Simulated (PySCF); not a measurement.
Input for PySCF: R-HF/STO-3G on SiF4 (SMILES F[Si](F)(F)F), a point of a bond scan (R = 2.116 Å).

```python
from pyscf import gto, scf, dft, mp
from pyscf.data.elements import chemcore

mol = gto.M(
    atom='''
    F     0.58188754    1.56502138   -1.29970371
    Si   -0.00000000    0.00000000    0.00000000
    F    -0.55031521    0.60764267    1.33585265
    F    -1.11927355   -0.85805452   -0.68377475
    F     1.23856096   -0.90886325    0.31066558
    ''',
    basis='sto-3g',
    charge=0, spin=0, verbose=3, max_memory=1800)
mf = scf.RHF(mol)
mf.conv_tol = 1e-8
mf.max_cycle = 100
mf.kernel()
if not mf.converged:
    mf = mf.newton().run(mf.mo_coeff, mf.mo_occ)
```

Q: Predict the final total energy.

A: -677.7323 hartree.
